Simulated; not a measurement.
PBE against CCSD(T) for hydrogen peroxide. Each level is taken at its own relaxed geometries (where no basis is named, def2-TZVP; correlated levels with the program's default frozen cores; DFT functionals carry a dispersion term only where D3 is named; B3LYP without a tag has the VWN-RPA local term).

The structure compared is the lowest at CCSD(T) among those that both levels reach and that pass the checks made (modes over 15 cm⁻¹, clear bonding, no singlet with degenerate open orbitals and, where defined, T1 under 0.022 for singlets or 0.03 for open shells and <S²> within 0.1 of the pure value). Its geometry at PBE:

```xyz
4

O     -0.6633    -0.2617     0.3088
O      0.6686    -0.2563    -0.3019
H     -1.1580     0.2425    -0.3672
H      1.1528     0.2755     0.3603
```
Charge 0, spin multiplicity 1.

```csv
quantity,B3LYP/6-31G*,PBE,r2SCAN,r2SCANh,B3LYP (VWN5),PBE0,MP2,CCSD(T)
mean O–H bond of the singlet (Å),0.974,0.978,0.968,0.965,0.968,0.965,0.969,[?]
mean O–O bond of the singlet (Å),1.456,1.465,1.455,1.441,1.451,1.426,1.451,[?]
highest mode of the singlet (cm⁻¹),3709,3632,3743,3793,3741,3807,3776,[?]
harmonic zero-point energy of the singlet (kcal/mol),16.47,16.00,16.51,16.78,16.51,16.91,16.58,[?]
```

Estimate the withheld CCSD(T) values from the levels shown.


- mean O–H bond of the singlet (Å), CCSD(T): 0.969
- mean O–O bond of the singlet (Å), CCSD(T): 1.458
- highest mode of the singlet (cm⁻¹), CCSD(T): 3760
- harmonic zero-point energy of the singlet (kcal/mol), CCSD(T): 16.48

PBE − CCSD(T): mean O–H bond of the singlet (Å) +0.009; mean O–O bond of the singlet (Å) +0.007; highest mode of the singlet (cm⁻¹) -129; harmonic zero-point energy of the singlet (kcal/mol) -0.49.

Singlets are restricted at MP2, CCSD(T). Singlets are unrestricted at B3LYP/6-31G*, PBE, r2SCAN, r2SCANh, B3LYP (VWN5), PBE0. CCSD(T) started from a stationary point reached with r2SCANh/def2-TZVP; MP2 started from a stationary point reached with r2SCANh/def2-TZVP. Only some starts were tried; other isomers or loose complexes may lie lower. Multiplicity 3 is left out (loose pieces at CCSD(T)). Multiplicity 5 is left out (unconverged or unlike at the two levels, or too high above the lowest end found). Modes are matched by rank, not by symmetry. 

CCSD(T) is a level with limits of its own, so these are differences from it and not errors. Differences are taken before rounding.
Bonds are judged by distance (1.2 times the sum of covalent radii, 1.32 for bridging hydrogen, 1.5 where pieces are held stiffly; atoms across a flat four-ring of two O, N, S or halogen bridges, and doubly bridged s-block atoms, are not joined).
